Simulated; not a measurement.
# Nudged elastic band run: H₈OSi₂

Input:

```yaml
crystal:
  periodic: [false, false, false]
  atoms:
    - { symbol: Si, position_ang: [0.107145, 0.373571, -0.468835] }
    - { symbol: O, position_ang: [0.205089, -0.237499, 1.104858] }
    - { symbol: H, position_ang: [-0.650888, -0.519447, 1.480088] }
    - { symbol: H, position_ang: [1.503308, 0.807281, -0.793274] }
    - { symbol: Si, position_ang: [-1.378982, 2.192451, -0.669928] }
    - { symbol: H, position_ang: [-2.774028, 1.795103, -0.270303] }
    - { symbol: H, position_ang: [-0.968196, 3.34891, 0.195553] }
    - { symbol: H, position_ang: [-1.425946, 2.661969, -2.097919] }
    - { symbol: H, position_ang: [-0.3039, -0.682507, -1.46538] }
    - { symbol: H, position_ang: [1.158115, -2.945329, 2.699355] }
    - { symbol: H, position_ang: [1.074785, -2.315303, 2.295584] }
basis:
  gaussian: { orbitals: "6-31G*" }
hamiltonian:
  xc: pbe
neb:
  order_check: false
  images: 7
  f_tol: 0.05
  max_iterations: 60
  final_atoms:
    - { symbol: Si, position_ang: [0.65772711, -0.00886515, -0.65243849] }
    - { symbol: O, position_ang: [-1.11495978, -0.45001846, 1.83118036] }
    - { symbol: H, position_ang: [-1.34342714, -1.31323559, 1.4326229] }
    - { symbol: H, position_ang: [1.49445817, 0.25960374, -1.87512574] }
    - { symbol: Si, position_ang: [-0.86002968, 1.73200846, -0.21351332] }
    - { symbol: H, position_ang: [-2.27772099, 1.2499712, -0.27452448] }
    - { symbol: H, position_ang: [-0.59339472, 2.36680505, 1.11751435] }
    - { symbol: H, position_ang: [-0.71154464, 2.80896385, -1.25733454] }
    - { symbol: H, position_ang: [-0.04192514, -1.31836287, -0.8956946] }
    - { symbol: H, position_ang: [1.62045147, -0.21622109, 0.48485585] }
    - { symbol: H, position_ang: [-0.28313268, -0.63144914, 2.31225671] }
  initial_path:
    images:
      - { positions_ang: [[0.107145, 0.373571, -0.468835], [0.205089, -0.237499, 1.104858], [-0.650888, -0.519447, 1.480088], [1.503308, 0.807281, -0.793274], [-1.378982, 2.192451, -0.669928], [-2.774028, 1.795103, -0.270303], [-0.968196, 3.34891, 0.195553], [-1.425946, 2.661969, -2.097919], [-0.3039, -0.682507, -1.46538], [1.158115, -2.945329, 2.699355], [1.074785, -2.315303, 2.295584]] }
      - { positions_ang: [[0.08311584, 0.28757019, -0.3615941], [0.16979547, -0.21185176, 1.32433426], [-0.69432204, -0.50966493, 1.68912485], [1.47088395, 0.63703133, -0.7338568], [-1.3153525, 2.10681447, -0.65348255], [-2.70618564, 1.71787395, -0.43279163], [-1.00474888, 3.21044958, 0.27381719], [-1.19565227, 2.61354374, -2.01657127], [-0.38825913, -0.79840934, -1.25063233], [1.11817324, -2.55056081, 2.1189731], [1.00905395, -2.02359641, 2.05247829]] }
      - { positions_ang: [[0.05908668, 0.20156938, -0.2543532], [0.13450195, -0.18620453, 1.54381052], [-0.73775608, -0.49988285, 1.8981617], [1.4384599, 0.46678165, -0.6744396], [-1.251723, 2.02117793, -0.63703711], [-2.63834327, 1.6406449, -0.59528026], [-1.04130175, 3.07198916, 0.35208138], [-0.96535853, 2.56511848, -1.93522354], [-0.47261827, -0.91431169, -1.03588466], [1.07823148, -2.15579262, 1.5385912], [0.9433229, -1.73188983, 1.80937257]] }
      - { positions_ang: [[0.03505752, 0.11556857, -0.1471123], [0.09920842, -0.16055729, 1.76328677], [-0.78119012, -0.49010078, 2.10719855], [1.40603585, 0.29653198, -0.6150224], [-1.1880935, 1.9355414, -0.62059166], [-2.57050091, 1.56341585, -0.75776889], [-1.07785463, 2.93352874, 0.43034558], [-0.7350648, 2.51669322, -1.85387581], [-0.5569774, -1.03021403, -0.82113699], [1.03828973, -1.76102443, 0.9582093], [0.87759184, -1.44018324, 1.56626686]] }
      - { positions_ang: [[0.01102835, 0.02956777, -0.03987141], [0.0639149, -0.13491005, 1.98276303], [-0.82462416, -0.4803187, 2.3162354], [1.37361179, 0.12628231, -0.5556052], [-1.124464, 1.84990486, -0.60414622], [-2.50265854, 1.4861868, -0.92025752], [-1.11440751, 2.79506832, 0.50860977], [-0.50477106, 2.46826796, -1.77252809], [-0.64133654, -1.14611637, -0.60638932], [0.99834797, -1.36625624, 0.3778274], [0.81186079, -1.14847666, 1.32316114]] }
      - { positions_ang: [[0.17270304, 0.01995954, -0.19301318], [-0.23080377, -0.21368715, 1.94486736], [-0.95432491, -0.68854792, 2.09533228], [1.40382339, 0.15961267, -0.88548534], [-1.05835542, 1.82043076, -0.50648799], [-2.44642415, 1.4271329, -0.75882426], [-0.98415431, 2.68800251, 0.66083591], [-0.55646445, 2.55344193, -1.6437297], [-0.49148369, -1.189178, -0.67871564], [1.15387384, -1.07874745, 0.40458452], [0.53811242, -1.01921978, 1.57043503]] }
      - { positions_ang: [[0.33437773, 0.01035131, -0.34615495], [-0.52552244, -0.29246426, 1.9069717], [-1.08402565, -0.89677715, 1.87442915], [1.43403498, 0.19294302, -1.21536547], [-0.99224684, 1.79095666, -0.40882977], [-2.39018976, 1.368079, -0.597391], [-0.85390111, 2.58093669, 0.81306206], [-0.60815785, 2.63861591, -1.51493131], [-0.34163084, -1.23223962, -0.75104196], [1.30939972, -0.79123867, 0.43134163], [0.26436406, -0.8899629, 1.81770892]] }
      - { positions_ang: [[0.49605242, 0.00074308, -0.49929672], [-0.82024111, -0.37124136, 1.86907603], [-1.2137264, -1.10500637, 1.65352603], [1.46424658, 0.22627338, -1.54524561], [-0.92613826, 1.76148256, -0.31117155], [-2.33395538, 1.3090251, -0.43595774], [-0.72364791, 2.47387087, 0.96528821], [-0.65985124, 2.72378988, -1.38613293], [-0.19177799, -1.27530124, -0.82336828], [1.4649256, -0.50372988, 0.45809874], [-0.00938431, -0.76070602, 2.06498281]] }
      - { positions_ang: [[0.65772711, -0.00886515, -0.65243849], [-1.11495978, -0.45001846, 1.83118036], [-1.34342714, -1.31323559, 1.4326229], [1.49445817, 0.25960374, -1.87512574], [-0.86002968, 1.73200846, -0.21351332], [-2.27772099, 1.2499712, -0.27452448], [-0.59339472, 2.36680505, 1.11751435], [-0.71154464, 2.80896385, -1.25733454], [-0.04192514, -1.31836287, -0.8956946], [1.62045147, -0.21622109, 0.48485585], [-0.28313268, -0.63144914, 2.31225671]] }
```

Run as:

```bash
$ dft run input.yaml --threads 1 --pin off --max-ram 2048MiB --backend cpu --events-out ev --progress --plain --runs-dir out
```

Output, in part (warnings, iteration lines, the closing report on the highest movable image, with atoms numbered from 0):

```
NEB end point (image 0): max|allowed force component| = 2.318e-2 eV/Å (the criterion of neb.relax_end_points is 1.000e-2)
NEB end point (image 8): max|allowed force component| = 2.178e-3 eV/Å (the criterion of neb.relax_end_points is 1.000e-2)
NEB iter   1: max|band force component| = 1.647e1 eV/Å  barrier→ = 3.2651 eV  barrier← = 2.8150 eV  Δτ_max = 0.1983 Å  (218 SCF iters)
NEB iter   2: max|band force component| = 2.619e0 eV/Å  barrier→ = 2.1616 eV  barrier← = 1.7116 eV  Δτ_max = 0.2000 Å  (188 SCF iters)
NEB iter   3: max|band force component| = 1.494e0 eV/Å  barrier→ = 1.9103 eV  barrier← = 1.4603 eV  Δτ_max = 0.1993 Å  (180 SCF iters)
NEB iter   4: max|band force component| = 1.644e0 eV/Å  barrier→ = 1.8121 eV  barrier← = 1.3621 eV  Δτ_max = 0.1010 Å  (176 SCF iters)
NEB iter   5: max|band force component| = 1.002e0 eV/Å  barrier→ = 1.8202 eV  barrier← = 1.3702 eV  Δτ_max = 0.0997 Å  (167 SCF iters)
NEB iter   6: max|band force component| = 6.980e-1 eV/Å  barrier→ = 1.7636 eV  barrier← = 1.3136 eV  Δτ_max = 0.1001 Å  (168 SCF iters)
NEB iter   7: max|band force component| = 4.625e-1 eV/Å  barrier→ = 1.6815 eV  barrier← = 1.2315 eV  CI = image 5  Δτ_max = 0.1007 Å  (170 SCF iters)
NEB iter   8: max|band force component| = 9.174e-1 eV/Å  barrier→ = 1.7603 eV  barrier← = 1.3103 eV  CI = image 5  Δτ_max = 0.0503 Å  (169 SCF iters)
NEB iter   9: max|band force component| = 9.874e-1 eV/Å  barrier→ = 1.8511 eV  barrier← = 1.4011 eV  CI = image 5  Δτ_max = 0.1029 Å  (161 SCF iters)
NEB iter  10: max|band force component| = 8.470e-1 eV/Å  barrier→ = 2.0174 eV  barrier← = 1.5674 eV  CI = image 5  Δτ_max = 0.1994 Å  (171 SCF iters)
NEB iter  11: max|band force component| = 6.909e-1 eV/Å  barrier→ = 2.1351 eV  barrier← = 1.6851 eV  CI = image 5  Δτ_max = 0.2000 Å  (175 SCF iters)
NEB iter  12: max|band force component| = 1.349e0 eV/Å  barrier→ = 2.2453 eV  barrier← = 1.7953 eV  CI = image 5  Δτ_max = 0.0981 Å  (171 SCF iters)
NEB iter  13: max|band force component| = 1.473e0 eV/Å  barrier→ = 2.1554 eV  barrier← = 1.7054 eV  CI = image 5  Δτ_max = 0.0501 Å  (167 SCF iters)
NEB iter  14: max|band force component| = 1.064e0 eV/Å  barrier→ = 2.1416 eV  barrier← = 1.6916 eV  CI = image 5  Δτ_max = 0.0977 Å  (167 SCF iters)
NEB iter  15: max|band force component| = 2.369e-1 eV/Å  barrier→ = 2.1155 eV  barrier← = 1.6655 eV  CI = image 5  Δτ_max = 0.0987 Å  (157 SCF iters)
NEB iter  16: max|band force component| = 1.598e-1 eV/Å  barrier→ = 2.1098 eV  barrier← = 1.6598 eV  CI = image 5  Δτ_max = 0.0582 Å  (165 SCF iters)
NEB iter  17: max|band force component| = 1.498e-1 eV/Å  barrier→ = 2.1049 eV  barrier← = 1.6549 eV  CI = image 5  Δτ_max = 0.0292 Å  (162 SCF iters)
NEB iter  18: max|band force component| = 1.433e-1 eV/Å  barrier→ = 2.1013 eV  barrier← = 1.6513 eV  CI = image 5  Δτ_max = 0.0292 Å  (160 SCF iters)
NEB iter  19: max|band force component| = 1.271e-1 eV/Å  barrier→ = 2.0987 eV  barrier← = 1.6487 eV  CI = image 5  Δτ_max = 0.0291 Å  (166 SCF iters)
NEB iter  20: max|band force component| = 1.103e-1 eV/Å  barrier→ = 2.0964 eV  barrier← = 1.6464 eV  CI = image 5  Δτ_max = 0.0292 Å  (168 SCF iters)
NEB iter  21: max|band force component| = 9.082e-2 eV/Å  barrier→ = 2.0942 eV  barrier← = 1.6442 eV  CI = image 5  Δτ_max = 0.0292 Å  (160 SCF iters)
NEB iter  22: max|band force component| = 7.147e-2 eV/Å  barrier→ = 2.0923 eV  barrier← = 1.6423 eV  CI = image 5  Δτ_max = 0.0583 Å  (153 SCF iters)
NEB iter  23: max|band force component| = 4.208e-2 eV/Å  barrier→ = 2.0891 eV  barrier← = 1.6391 eV  CI = image 5  Δτ_max = 0.0583 Å  (155 SCF iters)
NEB iter  24: max|band force component| = 6.124e-2 eV/Å  barrier→ = 2.0868 eV  barrier← = 1.6368 eV  CI = image 5  Δτ_max = 0.1166 Å  (26 SCF iters)
NEB iter  25: max|band force component| = 2.665e-1 eV/Å  barrier→ = 2.0852 eV  barrier← = 1.6352 eV  CI = image 5  Δτ_max = 0.0596 Å  (159 SCF iters)
NEB iter  26: max|band force component| = 6.514e-2 eV/Å  barrier→ = 2.0851 eV  barrier← = 1.6351 eV  CI = image 5  Δτ_max = 0.1279 Å  (167 SCF iters)
NEB iter  27: max|band force component| = 2.337e0 eV/Å  barrier→ = 2.0860 eV  barrier← = 1.6360 eV  CI = image 5  Δτ_max = 0.0589 Å  (164 SCF iters)
NEB iter  28: max|band force component| = 1.554e0 eV/Å  barrier→ = 2.0851 eV  barrier← = 1.6351 eV  CI = image 5  Δτ_max = 0.1141 Å  (160 SCF iters)
NEB iter  29: max|band force component| = 5.054e-1 eV/Å  barrier→ = 2.0848 eV  barrier← = 1.6348 eV  CI = image 5  Δτ_max = 0.1588 Å  (160 SCF iters)
NEB iter  30: max|band force component| = 3.434e-1 eV/Å  barrier→ = 2.0847 eV  barrier← = 1.6347 eV  CI = image 5  Δτ_max = 0.1950 Å  (158 SCF iters)
NEB iter  31: max|band force component| = 7.317e-1 eV/Å  barrier→ = 2.0847 eV  barrier← = 1.6347 eV  CI = image 5  Δτ_max = 0.1002 Å  (151 SCF iters)
NEB iter  32: max|band force component| = 1.809e-1 eV/Å  barrier→ = 2.0846 eV  barrier← = 1.6346 eV  CI = image 5  Δτ_max = 0.0801 Å  (141 SCF iters)
NEB iter  33: max|band force component| = 2.449e-1 eV/Å  barrier→ = 2.0845 eV  barrier← = 1.6345 eV  CI = image 5  Δτ_max = 0.0396 Å  (144 SCF iters)
NEB iter  34: max|band force component| = 4.502e-2 eV/Å  barrier→ = 2.0845 eV  barrier← = 1.6345 eV  CI = image 5  Δτ_max = 0.0000 Å  (312 SCF iters)
Total energy: -17918.33325628 eV, -658.4866016859 hartree
Atom 0 at     0.329615    -0.097364    -0.141107 Å, force     0.001255     0.000141     0.006868 eV/Å
Atom 1 at    -0.217524    -0.225281     1.728062 Å, force    -0.004961    -0.003050    -0.007196 eV/Å
Atom 2 at    -1.178117    -0.410653     1.855324 Å, force    -0.000832     0.001495     0.001074 eV/Å
Atom 3 at     1.697951     0.440183    -0.442539 Å, force     0.000958     0.000277    -0.002819 eV/Å
Atom 4 at    -1.099066     1.792999    -0.422792 Å, force     0.000189     0.000307    -0.000398 eV/Å
Atom 5 at    -2.532337     1.489081    -0.059678 Å, force     0.000041     0.000187     0.000408 eV/Å
Atom 6 at    -0.692307     2.984435     0.400448 Å, force     0.000630     0.000118    -0.000082 eV/Å
Atom 7 at    -1.102017     2.218810    -1.866784 Å, force    -0.000244     0.000296    -0.000041 eV/Å
Atom 8 at    -0.170080    -1.055694    -1.188173 Å, force    -0.001576    -0.000204     0.002158 eV/Å
Atom 9 at     1.081514    -1.491892     0.636915 Å, force     0.001015     0.001719     0.001257 eV/Å
Atom 10 at     0.428871    -1.165424     1.510123 Å, force     0.003526    -0.001287    -0.001229 eV/Å
Dipole moment:    -0.240339    -0.249721     0.239533 e Å
```

The run converged. The band force fell under the threshold earlier too, but the program's further tests of the path sent the band on. Neighbouring images differ by up to 1.6 eV, so the band resolves the path poorly. A vibrational analysis at the climbing image gives one clearly imaginary mode, 1237i cm⁻¹: a first-order saddle point. The orbitals stay closed-shell, which can raise the energy where a bond breaks towards radicals; this wasn't checked here.

Final band (atoms are numbered from 1 in the order of the input):

```
image  path coordinate (Å)  energy (kcal/mol)  Si1–O2 (Å)  H10–H11 (Å)  Si1–H10 (Å)
    0                 0.00                0.0        1.69         0.75         4.71
    1                 0.93                0.1        1.69         0.75         4.39
    2                 1.86                0.3        1.69         0.75         3.92
    3                 2.79                1.7        1.69         0.75         3.17
    4                 3.72               11.5        1.72         0.77         2.44
    5                 4.65               48.1        1.95         1.14         1.77
    6                 6.13               17.0        3.09         1.72         1.51
    7                 7.60               11.5        3.43         2.24         1.51
    8                 9.08               10.4        3.08         2.67         1.50
```

Run time: 7.2 min on 1 thread of Arm Neoverse V2 (shared host), peak memory 0.11 GiB.
